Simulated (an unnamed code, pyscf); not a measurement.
HC≡C–NH₂ → H₂C=C=NH, a hydrogen shift on the singlet surface: H–N broken, C–H formed. Structures and frequencies: ωB97X-D3(BJ)/def2-SVP in PySCF. Wave-function energies: unnamed code, frozen core, RHF references. In kcal/mol, from the reactant's lowest minimum found.

```tsv
level	barrier	reaction energy
B3LYP-D3(BJ)/def2-TZVP	77.41	-17.69
PBE/def2-TZVP	68.32	-19.03
CCSD(T)/cc-pV(D+d)Z	80.05	-17.46
CCSDT(Q)/cc-pV(D+d)Z	79.40	-17.62
CCSD(T)/cc-pV(T+d)Z	79.40	-14.92
CCSD(T)/cc-pV(Q+d)Z	79.08	-14.40
```

In cc-pV(D+d)Z, going from CCSD(T) to CCSDT(Q) shifts the barrier by -0.65 and the reaction energy by -0.16 kcal/mol. With HF in the quadruple-zeta basis and the correlation energy extrapolated as X⁻³ from X = 3, 4, CCSD(T) gives 79.07 and -14.08; adding the double-zeta shift gives ΔE‡ = 78.42 and ΔE = -14.24 kcal/mol, without core correlation, relativity or geometry relaxation at these levels. At the saddle there is also a short C–H contact that neither side keeps: the hydrogen passes the middle carbon on its way from N to the end carbon. HC≡C–NH₂ lies 42.03 kcal/mol over its isomer H₃C–C≡N (electronic energy, ωB97M-D3(BJ)). H₂C=C=NH lies 25.97 kcal/mol over its isomer H₃C–C≡N (electronic energy, ωB97M-D3(BJ)). This is the saddle that the search found; another between the same sides may lie lower.
